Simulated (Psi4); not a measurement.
**C3HO (SMILES [CH]=C=C=O) at UM06-L/cc-pVQZ (density fitting, sweep point 3)**

Aim: the vertical ionisation energy of C3HO at UM06-L/cc-pVQZ (density fitting, sweep point 3), from 2 runs. Input form: a Python script.

The calculation is run with Psi4 1.11.

## Step 1: The molecule

C3HO has 5 atoms, charge 0, and is taken as a doublet. As SMILES, `[CH]=C=C=O`. The coordinates come from a GFN2-xTB relaxation.

Bond lengths: C1–C2 1.252 Å, C2–C3 1.300 Å, C3–O4 1.172 Å, C1–H5 1.057 Å. Angles: C1–C2–C3 162.3°, C2–C3–O4 169.4°, C2–C1–H5 146.6°.

## Step 2: The energy at UM06-L/cc-pVQZ (density fitting, sweep point 3)

Contents of run.py:

```python
import psi4

psi4.set_memory(1600000000)
psi4.set_num_threads(1)
psi4.core.set_output_file('c3ho.out', False)

molecule = psi4.geometry("""
0 2
C     -0.223530     1.255810    -0.274060
C     -0.061950     0.034640    -0.050480
C      0.402120    -1.089620     0.408370
O      0.664770    -2.192990     0.702840
H     -0.781410     1.992160    -0.786660
symmetry c1
""")

options = {'reference': 'uks', 'puream': True, 'scf_type': 'df', 'dft_radial_points': 99, 'dft_spherical_points': 590, 'maxiter': 150}
psi4.set_options(options)

e_tot = psi4.energy('m06-l/cc-pVQZ', molecule=molecule)
print(f'm06-l/cc-pVQZ energy: {e_tot:.10f} Eh')
for k, v in sorted(psi4.core.scalar_variables().items()):
    print(f'{k:45s} {v:18.10f}')
```

Started as:

```sh
python run.py
```

c3ho.out, cut to the lines that bear on the results:

```text
[...]
  Running in c1 symmetry.
[...]
  Nuclear repulsion =   82.552425548411193
[...]
  Multiplicity = 2
[...]
  Nalpha       = 14
  Nbeta        = 13
[...]
    Number of basis functions: 250
[...]
   @DF-UKS iter   1:  -189.80786118854630   -3.77187e-01   2.93577e-03 DIIS/ADIIS
[...]
   @DF-UKS iter  11:  -190.06928830049353   -1.87738e-07   6.52611e-07 DIIS
[...]
   @S^2 Observed:                7.590933162E-01
[...]
  @DF-UKS Final Energy:  -190.06928830049353
   => Energetics <=
    Nuclear Repulsion Energy =             82.5524255484111933
    One-Electron Energy =                -420.0939922968004794
    Two-Electron Energy =                 172.6202754212012849
    DFT Exchange-Correlation Energy =     -25.1479969733055100
    Empirical Dispersion Energy =           0.0000000000000000
    VV10 Nonlocal Energy =                  0.0000000000000000
    Total Energy =                       -190.0692883004935254
[...]
 Multipole Moments:
 ------------------------------------------------------------------------------------
     Multipole            Electronic (a.u.)      Nuclear  (a.u.)        Total (a.u.)
 ------------------------------------------------------------------------------------
 L = 1.  Multiply by 2.5417464519 to convert [e a0] to [Debye]
 Dipole X            :          0.6527504           -0.9292674           -0.2765169
 Dipole Y            :         -1.8967873            2.4021025            0.5053152
 Dipole Z            :          0.6737085           -0.9377380           -0.2640295
 Magnitude           :                                                    0.6336534
[...]
```

On the terminal:

```text
m06-l/cc-pVQZ energy: -190.0692883005 Eh
CURRENT ENERGY                                   -190.0692883005
CURRENT REFERENCE ENERGY                         -190.0692883005
DD SOLVATION ENERGY                                 0.0000000000
DFT FUNCTIONAL TOTAL ENERGY                      -190.0692883005
DFT TOTAL ENERGY                                 -190.0692883005
DFT VV10 ENERGY                                     0.0000000000
DFT XC ENERGY                                     -25.1479969733
GRID ELECTRONS ALPHA                               14.0000000047
GRID ELECTRONS BETA                                13.0000000046
GRID ELECTRONS TOTAL                               27.0000000093
NUCLEAR REPULSION ENERGY                           82.5524255484
ONE-ELECTRON ENERGY                              -420.0939922968
PCM POLARIZATION ENERGY                             0.0000000000
PE ENERGY                                           0.0000000000
SCF ITERATION ENERGY                             -190.0692883005
SCF ITERATIONS                                     11.0000000000
SCF TOTAL ENERGY                                 -190.0692883005
TWO-ELECTRON ENERGY                               172.6202754212
XC GRID RADIAL POINTS                              99.0000000000
XC GRID SPHERICAL POINTS                          590.0000000000
XC GRID TOTAL POINTS                           279381.0000000000
```

Wall time 5.6 min (1 thread of Intel Xeon at 2.50GHz (Skylake/Cascade Lake), shared host); peak memory 1.2 GiB.

## Step 3: The singlet cation

Contents of run.py:

```python
import psi4

psi4.set_memory('1600 MB')
psi4.set_num_threads(1)
psi4.set_output_file('run.log', False)

mol = psi4.geometry("""
1 1
C     -0.223530     1.255810    -0.274060
C     -0.061950     0.034640    -0.050480
C      0.402120    -1.089620     0.408370
O      0.664770    -2.192990     0.702840
H     -0.781410     1.992160    -0.786660
units angstrom
symmetry c1
""")

options = {'reference': 'rks', 'puream': True, 'scf_type': 'df', 'dft_radial_points': 99, 'dft_spherical_points': 590}
psi4.set_options(options)

e, wfn = psi4.energy("m06-l/cc-pVQZ", molecule=mol, return_wfn=True)
print(f'm06-l/cc-pVQZ energy: {e:.10f} Eh')
```

Started as:

```sh
python run.py
```

run.log, cut to the lines that bear on the results:

```text
[...]
  Running in c1 symmetry.
[...]
  Nuclear repulsion =   82.552425548411193
[...]
  Multiplicity = 1
[...]
  Nalpha       = 13
  Nbeta        = 13
[...]
   @DF-RKS iter   1:  -189.64202949963126   -2.11355e-01   2.23015e-03 ADIIS/DIIS
[...]
   @DF-RKS iter  10:  -189.77954331878473   -3.16055e-08   2.03120e-07 DIIS
[...]
    Orbital Energies [Eh]
    ---------------------
    Doubly Occupied:
       1A    -19.344355     2A    -10.484122     3A    -10.408358
       4A    -10.372014     5A     -1.371151     6A     -1.064815
       7A     -0.945499     8A     -0.768207     9A     -0.746383
      10A     -0.702722    11A     -0.701136    12A     -0.576901
      13A     -0.573266
[...]
  @DF-RKS Final Energy:  -189.77954331878473
   => Energetics <=
    Nuclear Repulsion Energy =             82.5524255484111933
    One-Electron Energy =                -412.3832457458273097
    Two-Electron Energy =                 164.8297855195826571
    DFT Exchange-Correlation Energy =     -24.7785086409512623
    Empirical Dispersion Energy =           0.0000000000000000
    VV10 Nonlocal Energy =                  0.0000000000000000
    Total Energy =                       -189.7795433187847323
[...]
 Multipole Moments:
 ------------------------------------------------------------------------------------
     Multipole            Electronic (a.u.)      Nuclear  (a.u.)        Total (a.u.)
 ------------------------------------------------------------------------------------
 L = 1.  Multiply by 2.5417464519 to convert [e a0] to [Debye]
 Dipole X            :          0.5226336           -0.9292674           -0.4066337
 Dipole Y            :         -1.0211985            2.4021025            1.3809040
 Dipole Z            :          0.5031204           -0.9377380           -0.4346176
 Magnitude           :                                                    1.5037085
[...]
```

On the terminal:

```text
m06-l/cc-pVQZ energy: -189.7795433188 Eh
```

It took 3.2 min on 1 thread of Intel Xeon at 2.50GHz (Skylake/Cascade Lake), shared host; peak memory 1.2 GiB.

## Step 4: Summary of results

Level: UM06-L/cc-pVQZ (density fitting, sweep point 3).

```
                                          quantity          value
                        doublet C3HO: total energy  -190.06929 Eh
                       doublet C3HO: dipole moment         1.61 D
  doublet C3HO: HOMO energy (highest over α and β)       -4.42 eV
   doublet C3HO: LUMO energy (lowest over α and β)       -3.48 eV
                                doublet C3HO: ⟨S²⟩          0.759
                      singlet cation: total energy  -189.77954 Eh
                       singlet cation: HOMO energy      -15.60 eV
                       singlet cation: LUMO energy      -11.28 eV
                     singlet cation: HOMO–LUMO gap        4.32 eV
vertical ionisation energy (to the singlet cation)       7.884 eV
```

**Reading.** Removing an electron at fixed nuclei costs 7.88 eV (761 kJ/mol). The negative HOMO energy of the first species, 4.42 eV, lies 3.47 eV below that difference.
